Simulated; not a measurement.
Molecular dynamics of CH₅B

Input file:

```yaml
crystal:
  periodic: [false, false, false]
  atoms:
    - { symbol: B, position_ang: [0.000197, -0.018211, 0.021496] }
    - { symbol: C, position_ang: [-0.011863, -0.08232, 1.575424] }
    - { symbol: H, position_ang: [-0.972709, -0.379915, 2.039362] }
    - { symbol: H, position_ang: [0.837657, -0.61507, 2.046073] }
    - { symbol: H, position_ang: [0.125998, 0.998676, 1.845985] }
    - { symbol: H, position_ang: [1.046427, -0.095971, -0.601787] }
    - { symbol: H, position_ang: [-1.025707, 0.192812, -0.605055] }
basis:
  gaussian: { orbitals: def2-SVP }
hamiltonian:
  xc: pbe
  dispersion: d4
md:
  timestep: 0.5
  n_steps: 250
  ensemble: nve
  temperature: 1000.0
  initial_velocities: maxwell_boltzmann
  seed: 521969
```

Command:

```bash
$ dft run input.yaml --threads 1 --pin off --max-ram 2048MiB --backend cpu --events-out ev --progress --plain --runs-dir out
```

It starts from a relaxed structure.

Output, in part (step lines, the closing report, with atoms numbered from 0):

```
md step     0: t =     0.00 fs  T =  1000.0 K  F+E_penalty+E_count = -1789.81024987 eV  E_kin = 0.646300 eV  conserved = -1789.16394988 eV  (22 SCF iters)
[... lines left out ...]
Total energy: -1789.49020286 eV, -65.7625519950 hartree
Atom 0 at    -0.014081    -0.018942     0.005087 Å, force     1.794713    -0.563808     2.014474 eV/Å
Atom 1 at     0.012275    -0.076561     1.602466 Å, force    -1.166952    -1.230482    -1.217341 eV/Å
Atom 2 at    -1.086269    -0.388171     1.842310 Å, force     1.719858     0.309398     0.524651 eV/Å
Atom 3 at     0.878262    -0.627805     2.114401 Å, force    -1.143943     0.597511    -0.442515 eV/Å
Atom 4 at     0.084140     1.012738     1.764430 Å, force     0.011125     0.496154     0.495577 eV/Å
Atom 5 at     1.006684    -0.132460    -0.607382 Å, force     0.409721    -0.025798    -0.443738 eV/Å
Atom 6 at    -1.005652     0.175440    -0.535443 Å, force    -1.624522     0.417025    -0.931108 eV/Å
Dipole moment:    -0.019393     0.036277     0.116165 e Å
```

The steps, from the saved trajectory:

```csv
time (fs),T (K),potential energy less start (eV),conserved less start (meV/atom)
0,1000,0.000,0.00
4,446,0.362,0.60
8,190,0.529,0.84
12,604,0.259,0.39
16,409,0.386,0.66
20,415,0.383,0.67
24,481,0.340,0.67
28,711,0.189,0.25
32,617,0.249,0.24
36,234,0.501,0.77
40,570,0.279,0.26
44,479,0.339,0.39
48,495,0.331,0.63
52,566,0.285,0.67
56,486,0.336,0.62
60,543,0.298,0.39
64,301,0.457,0.70
68,461,0.352,0.49
72,652,0.227,0.26
76,538,0.301,0.44
80,542,0.299,0.49
84,539,0.301,0.44
88,452,0.358,0.45
92,325,0.440,0.60
96,487,0.336,0.66
100,674,0.214,0.48
104,428,0.374,0.62
108,607,0.257,0.41
112,433,0.370,0.57
116,378,0.406,0.53
120,529,0.307,0.41
124,536,0.303,0.49
```

All steps were run. The conserved energy stayed within 0.94 meV per atom of its start (net change 0.56 meV per atom), so the integration is sound. Over the second half the temperature averaged 0.49 of the 1000 K drawn at the start: a run that starts near a minimum puts about half its kinetic energy into the potential. A run of 0.12 ps of so small a system gives no equilibrium averages.

The same pairs are bonded in the first frame and the last. Pairs count as bonded within 1.25 times the sum of covalent radii (0.12 Å more for H–H).

Last frame:

```xyz
7
Properties=species:S:1:pos:R:3
B -0.014 -0.019 0.005
C 0.012 -0.077 1.603
H -1.086 -0.388 1.842
H 0.878 -0.628 2.114
H 0.084 1.013 1.764
H 1.007 -0.133 -0.607
H -1.006 0.175 -0.535
```

Time of the run: 3 min on 1 thread of Arm Neoverse V2 (shared host), peak memory 0.084 GiB.
